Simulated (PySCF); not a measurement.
**How the method moves the bond dissociation enthalpies of isobutane**

Structure: `CC(C)C` (C4H10). Coordinates in Å; atoms count from 1 in this order:
```
C    -0.0352    1.3946   -0.5564
C     0.0325    0.0958    0.2400
C     1.2627   -0.7205   -0.1420
C    -1.2446   -0.7204    0.0723
H     0.8731    2.0015   -0.4165
H    -0.1338    1.1875   -1.6354
H    -0.8992    2.0079   -0.2560
H     0.1238    0.3614    1.3094
H     2.1911   -0.1506    0.0194
H     1.2282   -1.0044   -1.2075
H     1.3309   -1.6488    0.4467
H    -1.2179   -1.6406    0.6767
H    -2.1338   -0.1451    0.3744
H    -1.3834   -1.0181   -0.9807
```

All levels share the PBE0-D3(BJ)/def2-SVP structures and the GFN2-xTB thermal terms; only the single-point energies (PySCF) change. Values are bond dissociation enthalpies (298 K, kJ/mol).

```jsonl
{"level": "r2SCAN-D3(BJ)/def2-TZVP (grid 3)", "C1–C2": "326", "C2–H": "372", "C1–H": "403"}
{"level": "TPSS-D3(BJ)/def2-TZVP (grid 3)", "C1–C2": "332", "C2–H": "385", "C1–H": "415"}
{"level": "B3LYP-D3(BJ)/def2-TZVP", "C1–C2": "341", "C2–H": "387", "C1–H": "417"}
{"level": "M06-L/def2-TZVP (grid 3)", "C1–C2": "343", "C2–H": "373", "C1–H": "413"}
{"level": "PBE0-D3(BJ)/def2-TZVP", "C1–C2": "352", "C2–H": "379", "C1–H": "410"}
{"level": "PBE0-D3(BJ)/6-311+G**", "C1–C2": "354", "C2–H": "381", "C1–H": "410"}
{"level": "M06/def2-TZVP (grid 3)", "C1–C2": "355", "C2–H": "385", "C1–H": "420"}
{"level": "PBE0-D3(BJ)/aug-cc-pVDZ", "C1–C2": "358", "C2–H": "378", "C1–H": "407"}
{"level": "PBE0-D3(BJ)/6-31G", "C1–C2": "360", "C2–H": "383", "C1–H": "416"}
{"level": "ωB97M-D3(BJ)/def2-TZVP (grid 3)", "C1–C2": "365", "C2–H": "398", "C1–H": "425"}
{"level": "ωB97X-D3(BJ)/def2-TZVP", "C1–C2": "366", "C2–H": "395", "C1–H": "422"}
{"level": "PBE0-D3(BJ)/def2-SV(P)", "C1–C2": "367", "C2–H": "374", "C1–H": "406"}
{"level": "PBE0-D3(BJ)/6-31G*", "C1–C2": "369", "C2–H": "385", "C1–H": "417"}
```

The widest spread is that of C1–C2: 43 kJ/mol, from 326 to 369.

Run times: 13 timed runs behind this (inputs of 14 atoms) took 5.3 to 94 s of wall time each (median 32 s), on one thread of Arm Neoverse V2. The hosts were shared, so the times are rough.
